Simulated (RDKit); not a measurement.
# C3H4O (propargyl alcohol): levels of theory compared

Aim: a comparison of 3 runs (MMFF94, UFF, extended Hückel) of C3H4O (propargyl alcohol). 

The results are computed with RDKit 2026.09.1.

1 further run of the same task is left out (set aside as unsound or not needed).

**1. The molecule**

C3H4O: 8 atoms, total charge 0, spin state singlet. As SMILES, `C#CCO`. Geometry: relaxed at GFN2-xTB. This is one conformer, not always the lowest.

Bond lengths: C1–C2 1.197 Å, C2–C3 1.454 Å, C3–O4 1.413 Å, C1–H5 1.049 Å, C3–H6 1.103 Å, C3–H7 1.095 Å, O4–H8 0.964 Å. Angles: C1–C2–C3 175.3°, C2–C3–O4 113.1°, C2–C1–H5 177.4°, C2–C3–H6 108.8°, C2–C3–H7 109.7°, O4–C3–H6 110.7°, O4–C3–H7 105.9°, C3–O4–H8 108.9°, H6–C3–H7 108.6°.

**2. A single-point energy at MMFF94 (run 1)**

Input file mol.xyz:

```xyz
8

C     -0.643740     1.367670    -1.088520
C     -0.088640     0.647570    -0.309990
C      0.524080    -0.317570     0.588880
O     -0.294720    -1.442410     0.834730
H     -1.108440     2.036170    -1.750250
H      1.495640    -0.627340     0.168010
H      0.697640     0.145370     1.565730
H     -0.581820    -1.809460    -0.008590
```

Input file ff.py:

```python
# MMFF94 energy with RDKit
import json
import numpy as np
from rdkit import Chem
from rdkit.Chem import AllChem
from rdkit.Chem import rdDetermineBonds

mol = Chem.MolFromXYZFile("mol.xyz")
rdDetermineBonds.DetermineBonds(mol, charge=0)
print("perceived SMILES:", Chem.MolToSmiles(Chem.RemoveHs(mol)))
symbols = [a.GetSymbol() for a in mol.GetAtoms()]
start = mol.GetConformer().GetPositions().copy()

props = AllChem.MMFFGetMoleculeProperties(mol, mmffVariant="MMFF94")
ff = AllChem.MMFFGetMoleculeForceField(mol, props)
e = ff.CalcEnergy()
g = np.array(ff.CalcGrad()).reshape(-1, 3)
print(f"MMFF94 energy {e:.5f} kcal/mol, gradient norm {np.linalg.norm(g):.4f} kcal/mol/angstrom")
print("atom  type  charge   gradient")
for i, a in enumerate(symbols):
    print(f"{a:<2}{i + 1:<3} {props.GetMMFFAtomType(i):4d} {props.GetMMFFPartialCharge(i):8.4f}  " + " ".join(f"{c:9.4f}" for c in g[i]))
names = ["Bond", "Angle", "StretchBend", "Oop", "Torsion", "VdW", "Ele"]
terms = []
for name in names:
    for other in names:
        getattr(props, f"SetMMFF{other}Term")(other == name)
    terms.append(AllChem.MMFFGetMoleculeForceField(mol, props).CalcEnergy())
    print(f"{name:<12} {terms[-1]:11.5f} kcal/mol")
json.dump(dict(symbols=symbols, start=start.tolist(), energy=e, gradient=g.tolist(), charges_other=[props.GetMMFFPartialCharge(i) for i in range(len(symbols))], atom_types=[str(props.GetMMFFAtomType(i)) for i in range(len(symbols))], energy_term_names=names, energy_terms=terms), open("results.json", "w"))
```

Started as:

```
python ff.py
```

What it wrote:

```text
perceived SMILES: C#CCO
MMFF94 energy -1.98381 kcal/mol, gradient norm 34.0344 kcal/mol/angstrom
atom  type  charge   gradient
C 1      4  -0.1770    -5.8869   -2.0691   -5.7725
C 2      4  -0.2000    10.8137   13.2372    1.8490
C 3      1   0.4800   -16.1839   -6.3278   -6.9963
O 4      6  -0.6800     2.4144    0.6506   -4.8530
H 5      5   0.1770     7.3217   -7.8702    9.6897
H 6      5   0.0000     5.1812    3.9726   -5.8028
H 7      5   0.0000    -4.0753   -1.0319    1.7440
H 8     21   0.4000     0.4151   -0.5614   10.1418
Bond             0.21137 kcal/mol
Angle            0.94319 kcal/mol
StretchBend     -0.02697 kcal/mol
Oop              0.00000 kcal/mol
Torsion          0.19981 kcal/mol
VdW              0.55519 kcal/mol
Ele             -3.86641 kcal/mol
```

It took 0.24 s on 1 thread of Arm Neoverse V1, shared host.

**3. A single-point energy at UFF (run 2)**

Input file mol.sdf:

```

     RDKit          3D

  8  7  0  0  0  0  0  0  0  0999 V2000
   -0.6437    1.3677   -1.0885 C   0  0  0  0  0  0  0  0  0  0  0  0
   -0.0886    0.6476   -0.3100 C   0  0  0  0  0  0  0  0  0  0  0  0
    0.5241   -0.3176    0.5889 C   0  0  0  0  0  0  0  0  0  0  0  0
   -0.2947   -1.4424    0.8347 O   0  0  0  0  0  0  0  0  0  0  0  0
   -1.1084    2.0362   -1.7502 H   0  0  0  0  0  0  0  0  0  0  0  0
    1.4956   -0.6273    0.1680 H   0  0  0  0  0  0  0  0  0  0  0  0
    0.6976    0.1454    1.5657 H   0  0  0  0  0  0  0  0  0  0  0  0
   -0.5818   -1.8095   -0.0086 H   0  0  0  0  0  0  0  0  0  0  0  0
  2  1  3  0
  3  2  1  0
  4  3  1  0
  5  1  1  0
  6  3  1  0
  7  3  1  0
  8  4  1  0
M  END
$$$$
```

Input file run.py:

```python
import json
import numpy as np
from rdkit import Chem
from rdkit.Chem import AllChem

m = Chem.MolFromMolFile("mol.sdf", removeHs=False)
symbols = [a.GetSymbol() for a in m.GetAtoms()]
start = m.GetConformer().GetPositions().copy()

ff = AllChem.UFFGetMoleculeForceField(m)
e = ff.CalcEnergy()
g = np.array(ff.CalcGrad()).reshape(-1, 3)
print(f"UFF energy {e:.5f} kcal/mol, gradient norm {np.linalg.norm(g):.4f} kcal/mol/angstrom")
json.dump(dict(symbols=symbols, start=start.tolist(), energy=e, gradient=g.tolist()), open("results.json", "w"))
```

Started as:

```
python run.py
```

What it wrote:

```text
UFF energy 3.73623 kcal/mol, gradient norm 61.6275 kcal/mol/angstrom
```

It took 0.22 s on 1 thread of Arm Neoverse V1, shared host.

**4. The charge distribution at extended Hückel (run 3)**

mol.xyz is that of step 2.

Input file run.py:

```python
import json
import numpy as np
from rdkit import Chem
from rdkit.Chem import AllChem
from rdkit.Chem import rdDetermineBonds
from rdkit.Chem import rdEHTTools

m = Chem.MolFromXYZFile("mol.xyz")
symbols = [a.GetSymbol() for a in m.GetAtoms()]
start = m.GetConformer().GetPositions().copy()

ok, res = rdEHTTools.RunMol(m, keepOverlapAndHamiltonianMatrices=True)
if not ok:
    raise RuntimeError("the extended Hueckel run failed")
eps = np.array(res.GetOrbitalEnergies())
nel = res.numElectrons
homo = (nel + 1) // 2 - 1
print(f"{res.numOrbitals} orbitals, {nel} valence electrons, sum of one-electron energies {res.totalEnergy:.4f} eV")
for i in range(max(0, homo - 8), min(len(eps), homo + 4)):
    print(f"{i + 1:4d} {eps[i]:10.4f} eV", "(HOMO)" if i == homo else "(LUMO)" if i == homo + 1 else "")
q = np.array(res.GetAtomicCharges())
print("Mulliken charges:", " ".join(f"{a}{i + 1}={c:+.3f}" for i, (a, c) in enumerate(zip(symbols, q))))
op = res.GetReducedOverlapPopulationMatrix()
pairs = [(k, i, op[i * (i + 1) // 2 + k]) for i in range(len(symbols)) for k in range(i) if abs(op[i * (i + 1) // 2 + k]) > 0.1]
print("reduced overlap populations above 0.1")
for k, i, p in pairs:
    print(f"  {symbols[k]}{k + 1}-{symbols[i]}{i + 1} {p:7.3f}")
json.dump(dict(symbols=symbols, start=start.tolist(), energy=res.totalEnergy * 23.060548, homo=eps[homo], lumo=eps[homo + 1] if homo + 1 < len(eps) else None, orbital_energies=eps.round(4).tolist(), charges_mulliken=q.tolist(), bond_orders=[[k + 1, i + 1, round(p, 4)] for k, i, p in pairs], nel=nel), open("results.json", "w"))
```

Started as:

```
python run.py
```

What it wrote:

```text
!!! Warning !!! Distance between atoms 8 and 4 (0.963504 A) is suspicious.
20 orbitals, 22 valence electrons, sum of one-electron energies -413.3144 eV
   3   -22.9847 eV
   4   -18.4157 eV
   5   -16.6545 eV
   6   -15.8000 eV
   7   -15.5386 eV
   8   -14.5494 eV
   9   -13.9346 eV
  10   -13.4269 eV
  11   -13.2332 eV (HOMO)
  12    -7.0431 eV (LUMO)
  13    -6.7517 eV
  14    -0.2848 eV
Mulliken charges: C1=-0.243 C2=+0.023 C3=+0.478 O4=-0.831 H5=+0.117 H6=+0.017 H7=+0.017 H8=+0.422
reduced overlap populations above 0.1
  C1-C2   1.926
  C2-C3   0.845
  C3-O4   0.549
  C1-H5   0.796
  C3-H6   0.773
  C3-H7   0.783
  O4-H8   0.620
```

Wall time 0.22 s (1 thread of Arm Neoverse V1, shared host).

Atomic charges (e):

| atom | Mulliken |
| --- | --- |
| C1 | -0.243 |
| C2 | +0.023 |
| C3 | +0.478 |
| O4 | -0.831 |
| H5 | +0.117 |
| H6 | +0.017 |
| H7 | +0.017 |
| H8 | +0.422 |

**5. Overview of the runs**

| run | level | task | energy (Eh) | largest force (eV/Å) | wall time |
| --- | --- | --- | --- | --- | --- |
| 1 | MMFF94 | energy | -0.003161 | 0.812 | 0.24 s |
| 2 | UFF | energy | 0.005954 | 1.463 | 0.22 s |
| 3 | extended Hückel | properties | -15.189025 | – | 0.22 s |

**6. Results**

| quantity | value |
| --- | --- |
| run 3: sum of orbital energies | -15.18902 Eh |
| run 3: HOMO energy | -13.23 eV |
| run 3: LUMO energy | -7.04 eV |
| run 3: HOMO–LUMO gap | 6.19 eV |

In words: Force-field and semi-empirical energies have zeros of their own, so their totals don't compare. All runs together took 0.68 s, the longest 0.24 s.
